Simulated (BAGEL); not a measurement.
# HOF (hypofluorous acid) at NEVPT2(14,9)/aug-cc-pVTZ (density fitting with cc-pvqz-jkfit)

What is the energy change on altering one bond length of HOF (hypofluorous acid) at NEVPT2(14,9)/aug-cc-pVTZ (density fitting with cc-pvqz-jkfit)? 

Program for the calculation: BAGEL 1.2.2.

7 further runs of the same task are left out: 7 set aside as unsound or not needed.

## (1) Starting point

The species is HOF (3 atoms), meant as a singlet with charge 0. SMILES: `OF`. The shape is that of a PBE0-D4/def2-TZVP optimisation.

Bond lengths: O1–F2 1.406 Å, O1–H3 0.969 Å. Angles: F2–O1–H3 99.1°.

## (2) A single-point energy at NEVPT2(14,9)/aug-cc-pVTZ (density fitting with cc-pvqz-jkfit)

calc.json

```json
{ "bagel": [

{
  "title": "molecule",
  "basis": "aug-cc-pvtz.json",
  "df_basis": "cc-pvqz-jkfit",
  "angstrom": true,
  "geometry": [
    { "atom": "O", "xyz": [    0.430590,   -0.210340,    0.216330 ] },
    { "atom": "F", "xyz": [   -0.221910,    1.014620,   -0.010980 ] },
    { "atom": "H", "xyz": [   -0.208690,   -0.804280,   -0.205350 ] }
  ]
},
{
  "title": "hf"
},
{
  "title": "nevpt2",
  "nstate": 1,
  "nact": 9,
  "nclosed": 2,
  "maxiter": 200,
  "natocc": true,
  "ncore": 2
},
{
  "title": "print",
  "file": "orbitals.molden",
  "orbitals": true
}

]}
```

The basis set aug-cc-pVTZ is read from a file made from the Basis Set Exchange's data (not shown).

On the command line:

```sh
BAGEL_NUM_THREADS=1 BAGEL calc.json > calc.out
```

Log:

```text
* using 1 threads per process

  ===============================================================
  ===============================================================

  *** Geometry ***

  { "atom" : "O", "xyz" : [      0.813697,     -0.397485,      0.408804 ] },
  { "atom" : "F", "xyz" : [     -0.419349,      1.917354,     -0.020749 ] },
  { "atom" : "H", "xyz" : [     -0.394367,     -1.519869,     -0.388055 ] },

  Number of auxiliary basis functions:      263

  Since a DF basis is specified, we compute 2- and 3-index integrals:
    o Being stored without compression. Storage requirement is 0.028 GB

  Number of basis functions:      115
  Number of electrons      :       18

    * METHOD: MOLECULE                             0.09

  *** RHF ***

  === Nuclear Repulsion ===
    34.0627011079

      * DIIS with orbital gradients will be used.

  === RHF iteration (aug-cc-pvtz.json) ===
      0       -174.72061565          0.01310158           0.02
      1       -174.78834149          0.00705507           0.02
      2       -174.80845326          0.00135188           0.02
      3       -174.80917007          0.00077291           0.02
      4       -174.80937964          0.00016079           0.02
      5       -174.80939827          0.00006866           0.02
      6       -174.80940263          0.00002447           0.03
      7       -174.80940331          0.00000836           0.02
      8       -174.80940337          0.00000403           0.02
      9       -174.80940339          0.00000200           0.02
     10       -174.80940339          0.00000097           0.02
     11       -174.80940339          0.00000035           0.02
     12       -174.80940339          0.00000008           0.02
     13       -174.80940339          0.00000003           0.02
     14       -174.80940339          0.00000001           0.02
    * SCF iteration converged.

    * Permanent dipole moment:
           (    0.329316,     0.719435,     0.263079) a.u.

    * METHOD: HF                                   0.45

    * freezing 2 orbitals
  ---------------------------
      CASSCF calculation
  ---------------------------

    * nstate   :      1
    * nclosed  :      2
    * nact     :      9
    * nvirt    :    104
  === CASSCF iteration (aug-cc-pvtz.json) ===

    * Using the second-order algorithm

      0  0      -174.81017659     2.36e-04      0.05

      1  0      -174.85328168     4.55e-03      0.25

      2  0      -174.87073497     1.76e-03      0.30

      3  0      -174.88937858     1.41e-03      0.27

      4  0      -174.89373364     7.14e-04      0.33

      5  0      -174.89454985     3.91e-04      0.34

      6  0      -174.89469609     1.93e-04      0.34

      7  0      -174.89472328     8.96e-05      0.33

      8  0      -174.89472838     4.05e-05      0.32

      9  0      -174.89472933     1.81e-05      0.31

     10  0      -174.89472951     7.99e-06      0.31

     11  0      -174.89472955     3.52e-06      0.30

     12  0      -174.89472955     1.54e-06      0.32

     13  0      -174.89472955     6.73e-07      0.32

     14  0      -174.89472955     2.93e-07      0.31

     15  0      -174.89472955     1.28e-07      0.31

     16  0      -174.89472955     5.55e-08      0.28

     17  0      -174.89472955     2.41e-08      0.28

     18  0      -174.89472955     1.05e-08      0.25

     19  0      -174.89472955     4.54e-09      0.22

    * Second-order optimization converged. *

     guess   0:   closed 1111111..            open .........

  === FCI iteration ===

      0  0      -174.80653736     1.12e-02      0.00
      1  0      -174.88763335     3.39e-03      0.00
      2  0      -174.89423857     8.87e-04      0.00
      3  0      -174.89467381     2.75e-04      0.00
      4  0      -174.89472311     8.96e-05      0.00
      5  0      -174.89472887     3.02e-05      0.00
      6  0      -174.89472949     9.90e-06      0.00
      7  0      -174.89472955     3.03e-06      0.00
      8  0      -174.89472955     1.09e-06      0.00
      9  0      -174.89472955     3.72e-07      0.00
     10  0      -174.89472955     1.48e-07      0.00
     11  0      -174.89472955     5.39e-08      0.00
     12  0      -174.89472955     1.94e-08      0.00
     13  0      -174.89472955     6.84e-09      0.00
     14  0      -174.89472955     2.35e-09      0.00
     15  0      -174.89472955     7.02e-10      0.00
     16  0      -174.89472955     2.05e-10      0.00
     17  0 *    -174.89472955     5.14e-11      0.00

     * ci vector, state   0, <S^2> = 0.0000
       2222222..    -0.9732925712
       222222.2.     0.1912723109
       22222.2.2     0.0966280446

  === DF-NEVPT2 calculation ===

    * 3-index integral transformation done
    * assembly done

      NEVPT2 correlation energy:   -0.3963120854      0.16

          (+0)      0.0000000000
          (+0)'     0.0000000000
          (+1)      0.0000000000
          (+1)'     0.0000000000
          (+2)      0.0000000000
          (-1)      0.0000000000
          (-1)'    -0.1135447959
          (-2)     -0.2827672895

      NEVPT2 total energy:       -175.2910416401

    * METHOD: NEVPT2                              20.55

    * METHOD: PRINT                                0.02

  ===============================================================
```

Run time: 21 s. Hardware: 1 thread of Arm Neoverse V2, shared host; peak memory 1.2 GiB.

## (3) The distorted shape, same level

input.json

```json
{ "bagel" : [

{
  "title" : "molecule",
  "basis" : "aug-cc-pvtz.json",
  "df_basis" : "cc-pvqz-jkfit",
  "angstrom" : "true",
  "geometry" : [
    { "atom" : "O", "xyz" : [       0.526465,      -0.121265,       0.279571 ] },
    { "atom" : "F", "xyz" : [      -0.126035,       1.103695,       0.052261 ] },
    { "atom" : "H", "xyz" : [      -0.208690,      -0.804280,      -0.205350 ] }
  ]
},

{ "title" : "hf" },

{ "title" : "casscf", "nstate" : 1, "nact" : 9, "nclosed" : 2, "maxiter" : 200, "natocc" : "true" },

{ "title" : "nevpt2", "nstate" : 1, "nact" : 9, "nclosed" : 2, "maxiter" : 200, "natocc" : "true", "ncore" : 2 },

{ "title" : "print", "file" : "orbitals.molden", "orbitals" : "true" }

]}
```

The basis set aug-cc-pVTZ is read from a file made from the Basis Set Exchange's data (not shown).

On the command line:

```sh
BAGEL_NUM_THREADS=1 BAGEL input.json > input.out
```

Log:

```text
* using 1 threads per process

  ===============================================================
  ===============================================================

  *** Geometry ***

  { "atom" : "O", "xyz" : [      0.994875,     -0.229158,      0.528313 ] },
  { "atom" : "F", "xyz" : [     -0.238172,      2.085681,      0.098759 ] },
  { "atom" : "H", "xyz" : [     -0.394367,     -1.519869,     -0.388055 ] },

  Number of auxiliary basis functions:      263

  Since a DF basis is specified, we compute 2- and 3-index integrals:
    o Being stored without compression. Storage requirement is 0.028 GB

  Number of basis functions:      115
  Number of electrons      :       18

    * METHOD: MOLECULE                             0.08

  *** RHF ***

  === Nuclear Repulsion ===
    33.3609564735

      * DIIS with orbital gradients will be used.

  === RHF iteration (aug-cc-pvtz.json) ===
      0       -174.68952116          0.01359874           0.02
      1       -174.76231615          0.00779597           0.02
      2       -174.78748235          0.00139611           0.02
      3       -174.78838963          0.00086141           0.02
      4       -174.78868199          0.00021931           0.02
      5       -174.78872066          0.00008777           0.02
      6       -174.78872826          0.00002865           0.02
      7       -174.78872919          0.00001079           0.02
      8       -174.78872929          0.00000525           0.02
      9       -174.78872932          0.00000268           0.02
     10       -174.78872933          0.00000135           0.02
     11       -174.78872933          0.00000045           0.02
     12       -174.78872933          0.00000012           0.02
     13       -174.78872933          0.00000004           0.02
     14       -174.78872933          0.00000001           0.02
     15       -174.78872933          0.00000001           0.02
    * SCF iteration converged.

    * Permanent dipole moment:
           (    0.374188,     0.777203,     0.294461) a.u.

    * METHOD: HF                                   0.44

  ---------------------------
      CASSCF calculation
  ---------------------------

    * nstate   :      1
    * nclosed  :      2
    * nact     :      9
    * nvirt    :    104
  === CASSCF iteration (aug-cc-pvtz.json) ===

    * Using the second-order algorithm

      0  0      -174.78958447     2.42e-04      0.04

      1  0      -174.83375569     4.68e-03      0.24

      2  0      -174.86533260     2.40e-03      0.26

      3  0      -174.88114812     9.75e-04      0.27

      4  0      -174.88182849     4.29e-04      0.28

      5  0      -174.88190680     1.85e-04      0.29

      6  0      -174.88191842     7.79e-05      0.32

      7  0      -174.88192024     3.24e-05      0.31

      8  0      -174.88192053     1.34e-05      0.31

      9  0      -174.88192057     5.54e-06      0.31

     10  0      -174.88192058     2.28e-06      0.31

     11  0      -174.88192058     9.36e-07      0.32

     12  0      -174.88192058     3.83e-07      0.29

     13  0      -174.88192058     1.57e-07      0.31

     14  0      -174.88192058     6.41e-08      0.27

     15  0      -174.88192058     2.61e-08      0.24

     16  0      -174.88192058     1.06e-08      0.23

     17  0      -174.88192058     4.34e-09      0.21

    * Second-order optimization converged. *

     guess   0:   closed 1111111..            open .........

  === FCI iteration ===

      0  0      -174.78521900     1.12e-02      0.00
      1  0      -174.87241800     3.67e-03      0.00
      2  0      -174.88121987     1.01e-03      0.00
      3  0      -174.88183889     3.27e-04      0.00
      4  0      -174.88191015     1.15e-04      0.00
      5  0      -174.88191943     3.75e-05      0.00
      6  0      -174.88192047     1.31e-05      0.00
      7  0      -174.88192057     4.85e-06      0.00
      8  0      -174.88192058     1.93e-06      0.00
      9  0      -174.88192058     6.31e-07      0.00
     10  0      -174.88192058     2.21e-07      0.00
     11  0      -174.88192058     7.55e-08      0.00
     12  0      -174.88192058     2.47e-08      0.00
     13  0      -174.88192058     8.20e-09      0.00
     14  0      -174.88192058     2.78e-09      0.00
     15  0      -174.88192058     1.13e-09      0.00
     16  0      -174.88192058     4.65e-10      0.00
     17  0      -174.88192058     1.73e-10      0.00
     18  0 *    -174.88192058     6.33e-11      0.00

     * ci vector, state   0, <S^2> = -0.0000
       2222222..    -0.9689327237
       222222.2.     0.1905313551
       22222.2.2     0.1286849441

    * METHOD: CASSCF                               4.87

    * freezing 2 orbitals

  === DF-NEVPT2 calculation ===

    * 3-index integral transformation done
    * assembly done

      NEVPT2 correlation energy:   -0.3956910524      0.17

          (+0)      0.0000000000
          (+0)'     0.0000000000
          (+1)      0.0000000000
          (+1)'     0.0000000000
          (+2)      0.0000000000
          (-1)      0.0000000000
          (-1)'    -0.1150166675
          (-2)     -0.2806743849

      NEVPT2 total energy:       -175.2776116342

    * METHOD: NEVPT2                              14.51

    * METHOD: PRINT                                0.02

  ===============================================================
```

Run time: 20 s. Hardware: 1 thread of Arm Neoverse V2, shared host; peak memory 1.2 GiB.

## (4) Outcome

At NEVPT2(14,9)/aug-cc-pVTZ (density fitting with cc-pvqz-jkfit), 2 core orbitals frozen:

| quantity | value |
| --- | --- |
| first shape: total energy | -175.29104 Eh |
| distorted shape: total energy | -175.27761 Eh |
| energy change with the O1–H3 bond stretched from 0.969 to 1.115 Å | 0.365 eV |

**Reading.** With the O1–H3 bond stretched from 0.969 to 1.115 Å the energy rises by 0.37 eV (8.4 kcal/mol). The first shape isn't relaxed at this level, so the change isn't measured from a minimum.
